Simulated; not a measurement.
A run for the program: R-CCSD(T)/aug-cc-pVDZ on NH3 (SMILES N) with ghost functions, monomers drawn apart or pushed together.

Input:
```yaml
crystal:
  periodic: [false, false, false]
  atoms:
    - {symbol: N, position_ang: [-0.21105797, -0.20862367, 0.53718832]}
    - {symbol: H, position_ang: [-0.71184606, -0.85499415, -0.06195207]}
    - {symbol: H, position_ang: [0.73846623, -0.14825967, 0.18706968]}
    - {symbol: H, position_ang: [-0.16549372, -0.62345653, 1.46245548]}
basis:
  gaussian:
    orbitals: aug-cc-pVDZ
    ghost_atoms:
      - {symbol: C, position_ang: [0.11623746, -1.04812858, 3.97737150]}
      - {symbol: C, position_ang: [-0.52858046, 0.07917642, 3.69945088]}
      - {symbol: C, position_ang: [0.11624484, 1.39389363, 3.39996175]}
      - {symbol: H, position_ang: [1.19948015, -1.08518482, 4.01932097]}
      - {symbol: H, position_ang: [-0.41263878, -1.97058966, 4.18057265]}
      - {symbol: H, position_ang: [-1.61509165, 0.06557128, 3.66940168]}
      - {symbol: H, position_ang: [-0.23230258, 2.16599332, 4.09152393]}
      - {symbol: H, position_ang: [1.20303727, 1.33155400, 3.47440161]}
      - {symbol: H, position_ang: [-0.14421104, 1.72302337, 2.39056570]}
magnetization: {spin_polarized: false}
correlation: {method: ccsd_t, electrons: outside_noble_gas}
scf: {lower_state_search: off}
```

The head of its log:

```
WARN dft: RAYON_NUM_THREADS=1 ignored (pool sized by the plan → 1); use --threads N
Functional definition: HF
these checks for a lower state are left out or cut short: stability, starts, cluster_reference, orbital_swaps, neighbouring_geometries, increment
integrals: 0.54 GiB planned
1358 factors; integrals over basis functions are off by at most 9.1e-4 eV
mean field: 0.36 GiB planned
mean field evaluation 1: about -1527.4482 eV, gradient 3.1e1 eV
mean field evaluation 2: about -1527.4480 eV, gradient 3.1e1 eV
mean field evaluation 4: about -1529.4244 eV, gradient 1.6e0 eV
mean field evaluation 8: about -1529.4361 eV, gradient 6.6e-4 eV
mean field -1529.43605623 eV, -56.2057383774 hartree, gradient 2.7e-6 eV, S^2 0.000000; 0 other end points of the search recorded, 0 dependent functions left out
1 core orbitals not correlated
reference -1529.43605623 eV, -56.2057383774 hartree; 4, 4 occupied and 168, 168 virtual orbitals, 1358 factors
```

What total energy does the run end on?

-56.4264 hartree (reference determinant -56.2057, T1 diagnostic 0.010).
